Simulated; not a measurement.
One change: `C=C/C=C/C` becomes `C#C/C=C/C`.

PBE0-D4/def2-TZVP geometries, multiplicity 1. Each molecule was computed in one conformer, which needn't be the lowest.

```csv
property,`C=C/C=C/C`
HOMO energy (PBE0/def2-TZVPP) / eV,-6.46
zero-point energy (PBE0-D4/def2-TZVP) / kJ/mol,297.7
LUMO energy (PBE0/def2-TZVPP) / eV,-0.60
"ideal-gas entropy at 298 K and 1 bar (rigid rotor, harmonic PBE0-D4/def2-TZVP) / J/(mol·K)",316
HOMO energy (PBE/def2-TZVPP) / eV,-5.50
size of the dipole moment (PBE/def2-TZVPP) / D,0.73
```

Problem. Give the same properties after the change, and the shifts. (An estimate is asked.)

Solution. The program gave:
| property | `C#C/C=C/C` | shift |
| --- | --- | --- |
| HOMO energy (PBE0/def2-TZVPP) / eV | -6.81 | -0.35 |
| zero-point energy (PBE0-D4/def2-TZVP) / kJ/mol | 234.7 | -63.0 |
| LUMO energy (PBE0/def2-TZVPP) / eV | -0.68 | -0.08 |
| ideal-gas entropy at 298 K and 1 bar (rigid rotor, harmonic PBE0-D4/def2-TZVP) / J/(mol·K) | 310 | -6 |
| HOMO energy (PBE/def2-TZVPP) / eV | -5.78 | -0.28 |
| size of the dipole moment (PBE/def2-TZVPP) / D | 1.15 | 0.42 |

With PBE0 the HOMO falls by 0.35 eV and the LUMO falls by 0.08 eV, so the gap widens by about 0.27 eV. PBE moves the HOMO by -0.28 eV and ωB97M-V by -0.36 eV. The zero-point energy changes by -63.0 kJ/mol with -6 modes. Dipoles are sizes alone; their direction can turn.

Positive LUMOs are unbound, so they and the gaps depend on the basis.

Wall-clock times of runs on species here (11 to 13 atoms): PBE0-D4/def2-TZVPP single point (2 runs), 1.2 to 2.4 s each; B97M-V/def2-TZVPP single point (2 runs), 3.7 to 8.5 s each; PBE0-D4/def2-TZVP relaxation (2 runs), 12 to 23 s each; PBE0-D4/def2-TZVP vibrational analysis (2 runs), 74 s to 2.5 min each. They ran on 2 to 4 threads of AMD EPYC 9R45 or Arm Neoverse V1 (where recorded). Some hosts were shared, and the program was a development build.
